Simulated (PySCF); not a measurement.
**A workflow on C2ClFN− (SMILES N#C[C-](F)Cl)**

Wanted: the energy along one coordinate (MP2/6-31G), then the energy along one coordinate (TPSS-D3(0)/6-31G) of C2ClFN−. Input form: a Python script.

The results are computed with PySCF 2.14.0.

## 1. The structure to begin with

The species is C2ClFN− (5 atoms), meant as a singlet with charge -1. SMILES: `N#C[C-](F)Cl`. Geometry: relaxed at GFN2-xTB.

Bond lengths: N1–C2 1.166 Å, C2–C3 1.382 Å, C3–F4 1.414 Å, C3–Cl5 1.811 Å. Angles: N1–C2–C3 164.4°, C2–C3–F4 114.7°, C2–C3–Cl5 112.0°, F4–C3–Cl5 107.3°.

## 2. An energy scan at MP2/6-31G (max memory mb 1860) (run 1)

input.py

```python
# N#C[C-](F)Cl
import numpy
from pyscf import gto, scf, mp
from scipy.spatial.transform import Rotation

mol = gto.Mole()
mol.atom = [
    ('N', (0.851420, -0.868170, 1.653890)),
    ('C', (0.328660, -0.410680, 0.717380)),
    ('C', (-0.015800, -0.050360, -0.571370)),
    ('F', (-1.332410, -0.400380, -0.949710)),
    ('Cl', (0.168140, 1.729580, -0.850190)),
]
mol.max_memory = 1860
mol.verbose = 3
mol.charge = -1
mol.basis = '6-31g'
mol.build()

x0 = mol.atom_coords(unit='angstrom')
axis = x0[1] - x0[2]
r0 = -114.388  # dihedral 5-3-2-1 of the start, degrees
axis /= numpy.linalg.norm(axis)
dm = None
scan, good = [], []
for r in [0, 20, 40, 60, 80, 100, 120, 140, 160, 180, 200, 220, 240, 260, 280, 300, 320, 340]:
    xyz = x0.copy()
    xyz[[0, 1]] = Rotation.from_rotvec(axis * numpy.radians(r - r0)).apply(x0[[0, 1]] - x0[1]) + x0[1]
    mol.set_geom_(xyz, unit='angstrom')
    mf = scf.RHF(mol)
    mf.kernel(dm0=dm)
    dm = mf.make_rdm1()
    pt = mp.MP2(mf, frozen=9).run()
    e_final = pt.e_tot
    scan.append((r, e_final))
    good.append(mf.converged)
    print('dihedral = %.1f deg   E = %.8f Eh   converged: %s' % (r, e_final, good[-1]))

e0 = min(e for r, e in scan)
print('angle   E - Emin (kcal/mol)')
for r, e in scan:
    print('%6.3f %10.3f' % (r, (e - e0) * 627.5095))
```

Started as:

```sh
$ OMP_NUM_THREADS=1 python input.py
```

Standard output:

```text
converged SCF energy = -688.938091153367
E(RMP2) = -689.386893636867  E_corr = -0.448802483500355
E(SCS-RMP2) = -689.372847281784  E_corr = -0.434756128416656
dihedral = 0.0 deg   E = -689.38689364 Eh   converged: True
converged SCF energy = -688.936139076088
E(RMP2) = -689.385275518159  E_corr = -0.449136442071789
E(SCS-RMP2) = -689.371198153997  E_corr = -0.43505907790902
dihedral = 20.0 deg   E = -689.38527552 Eh   converged: True
converged SCF energy = -688.934706534245
E(RMP2) = -689.38415431582  E_corr = -0.449447781575239
E(SCS-RMP2) = -689.370049041101  E_corr = -0.435342506856396
dihedral = 40.0 deg   E = -689.38415432 Eh   converged: True
converged SCF energy = -688.934115960836
E(RMP2) = -689.383700885757  E_corr = -0.449584924920915
E(SCS-RMP2) = -689.369587636399  E_corr = -0.43547167556315
dihedral = 60.0 deg   E = -689.38370089 Eh   converged: True
converged SCF energy = -688.934493347392
E(RMP2) = -689.383976507129  E_corr = -0.449483159737038
E(SCS-RMP2) = -689.369881948842  E_corr = -0.435388601450076
dihedral = 80.0 deg   E = -689.38397651 Eh   converged: True
converged SCF energy = -688.935734094724
E(RMP2) = -689.384940004694  E_corr = -0.449205909969718
E(SCS-RMP2) = -689.370882450961  E_corr = -0.435148356236991
dihedral = 100.0 deg   E = -689.38494000 Eh   converged: True
converged SCF energy = -688.937544742443
E(RMP2) = -689.3864464618  E_corr = -0.448901719356258
E(SCS-RMP2) = -689.372425924036  E_corr = -0.434881181592198
dihedral = 120.0 deg   E = -689.38644646 Eh   converged: True
converged SCF energy = -688.939538504944
E(RMP2) = -689.388252906884  E_corr = -0.448714401939927
E(SCS-RMP2) = -689.374252335732  E_corr = -0.434713830787823
dihedral = 140.0 deg   E = -689.38825291 Eh   converged: True
converged SCF energy = -688.941352276893
E(RMP2) = -689.390062445757  E_corr = -0.448710168863727
E(SCS-RMP2) = -689.376058261345  E_corr = -0.434705984451283
dihedral = 160.0 deg   E = -689.39006245 Eh   converged: True
converged SCF energy = -688.942747917845
E(RMP2) = -689.391609220802  E_corr = -0.448861302956783
E(SCS-RMP2) = -689.37758334562  E_corr = -0.434835427774332
dihedral = 180.0 deg   E = -689.39160922 Eh   converged: True
converged SCF energy = -688.943659159209
E(RMP2) = -689.392732579223  E_corr = -0.449073420013692
E(SCS-RMP2) = -689.378679226835  E_corr = -0.435020067625666
dihedral = 200.0 deg   E = -689.39273258 Eh   converged: True
converged SCF energy = -688.944159805236
E(RMP2) = -689.393397246735  E_corr = -0.449237441498757
E(SCS-RMP2) = -689.37932239909  E_corr = -0.435162593853587
dihedral = 220.0 deg   E = -689.39339725 Eh   converged: True
converged SCF energy = -688.944366691714
E(RMP2) = -689.393643720624  E_corr = -0.449277028910598
E(SCS-RMP2) = -689.379560097283  E_corr = -0.435193405569581
dihedral = 240.0 deg   E = -689.39364372 Eh   converged: True
converged SCF energy = -688.944333161918
E(RMP2) = -689.39350434211  E_corr = -0.449171180191331
E(SCS-RMP2) = -689.379425873111  E_corr = -0.435092711192782
dihedral = 260.0 deg   E = -689.39350434 Eh   converged: True
converged SCF energy = -688.943999768462
E(RMP2) = -689.392959585598  E_corr = -0.448959817136536
E(SCS-RMP2) = -689.378896864007  E_corr = -0.434897095545359
dihedral = 280.0 deg   E = -689.39295959 Eh   converged: True
converged SCF energy = -688.9432344503
E(RMP2) = -689.391961579304  E_corr = -0.44872712900445
E(SCS-RMP2) = -689.377918605327  E_corr = -0.434684155027626
dihedral = 300.0 deg   E = -689.39196158 Eh   converged: True
converged SCF energy = -688.941937612252
E(RMP2) = -689.390514331197  E_corr = -0.448576718944743
E(SCS-RMP2) = -689.376485992445  E_corr = -0.434548380192827
dihedral = 320.0 deg   E = -689.39051433 Eh   converged: True
converged SCF energy = -688.940148314172
E(RMP2) = -689.388742049087  E_corr = -0.448593734914392
E(SCS-RMP2) = -689.374714009776  E_corr = -0.434565695603805
dihedral = 340.0 deg   E = -689.38874205 Eh   converged: True
angle   E - Emin (kcal/mol)
 0.000      4.236
20.000      5.251
40.000      5.955
60.000      6.239
80.000      6.066
100.000      5.462
120.000      4.516
140.000      3.383
160.000      2.247
180.000      1.277
200.000      0.572
220.000      0.155
240.000      0.000
260.000      0.087
280.000      0.429
300.000      1.056
320.000      1.964
340.000      3.076
```

Run time: 6.3 s. Hardware: 1 thread of Arm Neoverse V2, shared host; peak memory 0.13 GiB.

The scan, from its lowest point:

| Cl5–C3–C2–N1 (°) | energy (kJ/mol) |
| --- | --- |
| 0.000 | 17.7 |
| 20.000 | 22.0 |
| 40.000 | 24.9 |
| 60.000 | 26.1 |
| 80.000 | 25.4 |
| 100.000 | 22.9 |
| 120.000 | 18.9 |
| 140.000 | 14.2 |
| 160.000 | 9.4 |
| 180.000 | 5.3 |
| 200.000 | 2.4 |
| 220.000 | 0.6 |
| 240.000 | 0.0 |
| 260.000 | 0.4 |
| 280.000 | 1.8 |
| 300.000 | 4.4 |
| 320.000 | 8.2 |
| 340.000 | 12.9 |

## 3. The energy along one coordinate at TPSS-D3(0)/6-31G (density fitting with cc-pvqz-jkfit, SMD chloroform, max memory mb 1860) (run 2)

geometry.xyz

```xyz
5
C2ClFN
N      0.851420    -0.868170     1.653890
C      0.328660    -0.410680     0.717380
C     -0.015800    -0.050360    -0.571370
F     -1.332410    -0.400380    -0.949710
Cl     0.168140     1.729580    -0.850190
```

calc.py

```python
import numpy
from pyscf import gto, dft, solvent
from scipy.spatial.transform import Rotation

molecule = gto.M(
    atom='geometry.xyz',
    max_memory=1860,
    charge=-1,
    verbose=3,
    basis='6-31g',
)

x0 = molecule.atom_coords(unit='angstrom')
axis = x0[1] - x0[2]
r0 = -114.388  # dihedral 5-3-2-1 of the start, degrees
axis /= numpy.linalg.norm(axis)
dm = None
scan, good = [], []
for r in [0, 20, 40, 60, 80, 100, 120, 140, 160, 180, 200, 220, 240, 260, 280, 300, 320, 340]:
    xyz = x0.copy()
    xyz[[0, 1]] = Rotation.from_rotvec(axis * numpy.radians(r - r0)).apply(x0[[0, 1]] - x0[1]) + x0[1]
    molecule.set_geom_(xyz, unit='angstrom')
    calc0 = dft.RKS(molecule)
    calc0.xc = 'tpss'
    calc0 = calc0.density_fit(auxbasis='cc-pvqz-jkfit')
    calc0 = calc0.SMD()
    calc0.with_solvent.solvent = 'chloroform'
    calc0.disp = 'd3zero'
    calc0.kernel(dm0=dm)
    dm = calc0.make_rdm1()
    etot = calc0.e_tot
    scan.append((r, etot))
    good.append(calc0.converged)
    print('dihedral = %.1f deg   E = %.8f Eh   converged: %s' % (r, etot, good[-1]))

e0 = min(e for r, e in scan)
print('angle   E - Emin (kcal/mol)')
for r, e in scan:
    print('%6.3f %10.3f' % (r, (e - e0) * 627.5095))
```

Started as:

```sh
$ OMP_NUM_THREADS=1 python calc.py
```

Standard output:

```text
converged SCF energy = -690.985818005531
dihedral = 0.0 deg   E = -690.98581801 Eh   converged: True
converged SCF energy = -690.9838851234
dihedral = 20.0 deg   E = -690.98388512 Eh   converged: True
converged SCF energy = -690.98257627572
dihedral = 40.0 deg   E = -690.98257628 Eh   converged: True
converged SCF energy = -690.98211695136
dihedral = 60.0 deg   E = -690.98211695 Eh   converged: True
converged SCF energy = -690.982579728818
dihedral = 80.0 deg   E = -690.98257973 Eh   converged: True
converged SCF energy = -690.983861184263
dihedral = 100.0 deg   E = -690.98386118 Eh   converged: True
converged SCF energy = -690.985712804968
dihedral = 120.0 deg   E = -690.98571280 Eh   converged: True
converged SCF energy = -690.98778910715
dihedral = 140.0 deg   E = -690.98778911 Eh   converged: True
converged SCF energy = -690.9897356903
dihedral = 160.0 deg   E = -690.98973569 Eh   converged: True
converged SCF energy = -690.99131885015
dihedral = 180.0 deg   E = -690.99131885 Eh   converged: True
converged SCF energy = -690.992432736912
dihedral = 200.0 deg   E = -690.99243274 Eh   converged: True
converged SCF energy = -690.993086186862
dihedral = 220.0 deg   E = -690.99308619 Eh   converged: True
converged SCF energy = -690.993346503528
dihedral = 240.0 deg   E = -690.99334650 Eh   converged: True
converged SCF energy = -690.993229111545
dihedral = 260.0 deg   E = -690.99322911 Eh   converged: True
converged SCF energy = -690.992684265386
dihedral = 280.0 deg   E = -690.99268427 Eh   converged: True
converged SCF energy = -690.991622310679
dihedral = 300.0 deg   E = -690.99162231 Eh   converged: True
converged SCF energy = -690.990020675601
dihedral = 320.0 deg   E = -690.99002068 Eh   converged: True
converged SCF energy = -690.987992205898
dihedral = 340.0 deg   E = -690.98799221 Eh   converged: True
angle   E - Emin (kcal/mol)
 0.000      4.724
20.000      5.937
40.000      6.758
60.000      7.047
80.000      6.756
100.000      5.952
120.000      4.790
140.000      3.487
160.000      2.266
180.000      1.272
200.000      0.573
220.000      0.163
240.000      0.000
260.000      0.074
280.000      0.416
300.000      1.082
320.000      2.087
340.000      3.360
```

Wall time 3.9 min (1 thread of Arm Neoverse V2, shared host); peak memory 0.41 GiB.

The scan, from its lowest point:

| Cl5–C3–C2–N1 (°) | energy (kJ/mol) |
| --- | --- |
| 0.000 | 19.8 |
| 20.000 | 24.8 |
| 40.000 | 28.3 |
| 60.000 | 29.5 |
| 80.000 | 28.3 |
| 100.000 | 24.9 |
| 120.000 | 20.0 |
| 140.000 | 14.6 |
| 160.000 | 9.5 |
| 180.000 | 5.3 |
| 200.000 | 2.4 |
| 220.000 | 0.7 |
| 240.000 | 0.0 |
| 260.000 | 0.3 |
| 280.000 | 1.7 |
| 300.000 | 4.5 |
| 320.000 | 8.7 |
| 340.000 | 14.1 |
